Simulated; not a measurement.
Input file for the program: R-CCSD(T)/aug-cc-pVDZ on C2H2 (SMILES C#C) with ghost functions, monomers drawn apart or pushed together.

Input:
```yaml
crystal:
  periodic: [false, false, false]
  atoms:
    - {symbol: C, position_ang: [0.25182891, -0.53809691, 3.17868718]}
    - {symbol: C, position_ang: [-0.23338829, 0.55748077, 3.17770330]}
    - {symbol: H, position_ang: [0.68277594, -1.51074473, 3.18759766]}
    - {symbol: H, position_ang: [-0.66414165, 1.53022990, 3.18487742]}
basis:
  gaussian:
    orbitals: aug-cc-pVDZ
    ghost_atoms:
      - {symbol: F, position_ang: [-0.03245971, -0.01161536, 0.34874149]}
      - {symbol: H, position_ang: [-0.01822541, -0.00444956, 1.28328892]}
magnetization: {spin_polarized: false}
correlation: {method: ccsd_t, electrons: outside_noble_gas}
scf: {lower_state_search: off}
```

Program output:

```
WARN dft: RAYON_NUM_THREADS=2 ignored (pool sized by the plan → 2); use --threads N
Functional definition: HF
these checks for a lower state are left out or cut short: stability, starts, cluster_reference, orbital_swaps, neighbouring_geometries, increment
integrals: 0.10 GiB planned
860 factors; integrals over basis functions are off by at most 9.2e-4 eV
mean field: 0.15 GiB planned
mean field evaluation 1: about -2089.0960 eV, gradient 2.3e1 eV
mean field evaluation 2: about -2089.0962 eV, gradient 2.3e1 eV
mean field evaluation 4: about -2090.6125 eV, gradient 1.6e0 eV
mean field evaluation 8: about -2090.6225 eV, gradient 3.8e-5 eV
mean field -2090.62245135 eV, -76.8289580123 hartree, gradient 1.1e-6 eV, S^2 0.000000; 0 other end points of the search recorded, 0 dependent functions left out
2 core orbitals not correlated
reference -2090.62245135 eV, -76.8289580123 hartree; 5, 5 occupied and 89, 89 virtual orbitals, 860 factors
second order -7.16318572 eV of doubles, -0.00000000 eV of singles
coupled cluster: 0.32 GiB planned
cycle   1  -7.30815810 eV  change   -1.4e-1 eV  update   6.5e-2
cycle   2  -7.54055040 eV  change   -2.3e-1 eV  update   2.2e-2
cycle   3  -7.59562697 eV  change   -5.5e-2 eV  update   1.0e-2
cycle   4  -7.60123833 eV  change   -5.6e-3 eV  update   3.2e-3
cycle   5  -7.60249428 eV  change   -1.3e-3 eV  update   7.6e-4
cycle   6  -7.60258956 eV  change   -9.5e-5 eV  update   2.0e-4
cycle   7  -7.60265020 eV  change   -6.1e-5 eV  update   4.8e-5
cycle   8  -7.60267623 eV  change   -2.6e-5 eV  update   1.5e-5
cycle   9  -7.60267291 eV  change    3.3e-6 eV  update   3.9e-6
perturbative correction -0.33483050 eV, -0.0123047938 hartree
Total energy: -2098.55995475 eV, -77.1206558821 hartree
Checks for a lower state left out: stability, starts, cluster_reference, orbital_swaps, neighbouring_geometries, increment
```

Self-consistency was reached.

Cost: about 4 core-seconds (a rough figure).
